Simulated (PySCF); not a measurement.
# Assigning NMR signals

Cartesian coordinates in Å; atom numbers follow the order of the lines, from 1:
```xyz
14

O     2.830   -1.077   -0.452
N     2.298   -0.028   -0.159
O     2.889    1.008    0.059
C     0.859   -0.011   -0.060
C     0.215    1.174    0.273
C    -1.164    1.185    0.364
C    -1.885    0.024    0.127
C    -1.232   -1.155   -0.204
C     0.146   -1.179   -0.300
H     0.802    2.061    0.452
H    -1.679    2.098    0.621
H    -2.962    0.037    0.200
H    -1.800   -2.054   -0.386
H     0.681   -2.081   -0.556
```

[PySCF 2.14: shieldings: GIAO PBE0/pcSseg-1; structure optimised with GFN2-xTB; rapidly exchanging positions averaged; one conformer; no relativistic terms; isolated molecule]

Shifts are taken against calculated references (same method and geometry level): TMS for ¹³C (186.93 ppm) and ¹H (31.72 ppm).

**Question.** Assign these signals to the numbered atoms. ¹³C{¹H} NMR (computed): δ 151.0, 141.4, 134.3, 132.1.

**Answer.** 
```tsv
δ (ppm)	atoms	environment	reason
151.0	C4	aromatic carbon bearing nitrogen	σ withdrawal by the attached heteroatom moves it downfield of the ring CH carbons
141.4	C7	aromatic CH	–
134.3	C6/C8	aromatic CH	the aromatic region
132.1	C5/C9	aromatic CH	–
```

**Question.** Assign these signals to the numbered atoms. ¹H NMR (600 MHz, computed): δ 8.79 (d, 2H), 7.99 (m, 1H), 7.85 (m, 2H).

**Answer.** 
| δ (ppm) | atoms | environment | reason |
| --- | --- | --- | --- |
| 8.79 | H10/H14 | hydrogen on an aromatic CH | it sits in the deshielding region of the aromatic ring current |
| 7.99 | H12 | hydrogen on an aromatic CH | – |
| 7.85 | H11/H13 | hydrogen on an aromatic CH | – |

Shifts are as computed. Against solution values, carbons near 30 ppm lie about +3 ppm off and those near 130 ppm about +5 ppm. Of 1211 compounds with measured shifts, 218 miss one by over three times the rms of a fit or turn the order of signals round; such compounds aren't used in these exercises. No couplings were computed; multiplicities are counted from neighbouring protons, with m where these are inequivalent, close in shift, in a saturated or five-membered ring or joined by F or P, and br s for small geminal =CH2 splittings.

The PBE0/pcSseg-1 NMR shielding run behind this (14 atoms in its input) took 21 s of wall time on one thread (processor not recorded).
